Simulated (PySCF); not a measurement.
# Computed NMR parameters against published values

Cartesian coordinates in Å; atom numbers follow the order of the lines, from 1:
```xyz
9

F     1.067   -0.676    1.440
C     0.783   -0.182    0.200
C    -0.498   -0.590   -0.424
C    -0.307    0.817    0.091
H     1.679   -0.082   -0.402
H    -0.521   -0.764   -1.493
H    -1.132   -1.242    0.162
H    -0.195    1.629   -0.616
H    -0.819    1.074    1.010
```

The experiment to reproduce: δ ¹⁹F F1 -212.6 ppm (measured; G. Saielli, R. Bini, A. Bagno, Computational 19F NMR. 2. Organic compounds, RSC Adv. 2014, ESI (exp. from Berger-Braun-Kalinowski 1994 and Everett 1995)).
δ ¹H H5 4.32 ppm (measured; solution, not stated per compound (mostly CDCl3 or CCl4); Pretsch, Buehlmann, Badertscher, Structure Determination of Organic Compounds, 4th ed. (2009)). Coupling constants: ³J(H5,H6) (cis) 5.9 Hz, ³J(H5,H7) (trans) 2.4 Hz, ²J(H6,H7) -6.7 Hz.

PySCF 2.14 calculation with J: B3LYP/pcJ-2, shieldings: GIAO B97-2/pcSseg-2 and geometry from PBE0-D3(BJ)/def2-TZVP; averaged over atoms made equivalent by symmetry, fast rotation or ring inversion, one conformer, gas phase, no relativistic terms.

Set the calculated values beside the experiment.

Answers


Reference values: measured (G. Saielli, R. Bini, A. Bagno, Computational 19F NMR. 2. Organic compounds, RSC Adv. 2014, ESI (exp. from Berger-Braun-Kalinowski 1994 and Everett 1995)).
| atoms | quantity | reference | computed | computed, scaled |
| --- | --- | --- | --- | --- |
| F1 | δ ¹⁹F vs CFCl3 | -212.6 | -231.9 | -213.0 |

Reference values: measured (solution, not stated per compound (mostly CDCl3 or CCl4); Pretsch, Buehlmann, Badertscher, Structure Determination of Organic Compounds, 4th ed. (2009)).
| atoms | quantity | reference | computed | computed, scaled |
| --- | --- | --- | --- | --- |
| H5 | δ ¹H | 4.32 | 4.43 | 4.30 |

Computed shifts are σ(ref) − σ with the named reference compound (TMS for H and C) calculated as an isolated molecule at the same level. The measured values may be among those fitted. Shieldings were converted by linear fits to measured shifts (mostly CDCl3, TMS scale, for H and C): ¹H (scatter 0.14 ppm rms, 0.16 ppm with the 4 outliers that the fit left out); ¹⁹F (scatter 4.8 ppm rms, 5.6 ppm with the 3 outliers that the fit left out vs CFCl3, solution or neat liquid, with a term for F on sp3 carbon). A few per cent of atoms miss by over 2 rms, more outside the fitted compound classes.

Coupling constants in Hz:
```tsv
coupling	reference	computed	source
³J(H5,H6) cis	5.9	7.2	measured; solution (compiled); Pretsch, Buehlmann, Badertscher, Structure Determination of Organic Compounds, 4th ed., Springer 2009
³J(H5,H7) trans	2.4	2.7	measured; solution (compiled); Pretsch, Buehlmann, Badertscher, Structure Determination of Organic Compounds, 4th ed., Springer 2009
²J(H6,H7)	-6.7	-7.1	measured; solution (compiled); Pretsch, Buehlmann, Badertscher, Structure Determination of Organic Compounds, 4th ed., Springer 2009
```

5 of the 10 published NMR values on file for this molecule are compared.

Wall time of the runs with 9 atoms in the input: B97-2/pcSseg-2 NMR shielding, 14 s; B3LYP/pcJ-2 indirect spin-spin coupling, 50 s. They ran on one thread of Arm Neoverse V1. The times give a sense of scale, and aren't a controlled comparison. The hosts were shared, so the times are rough.
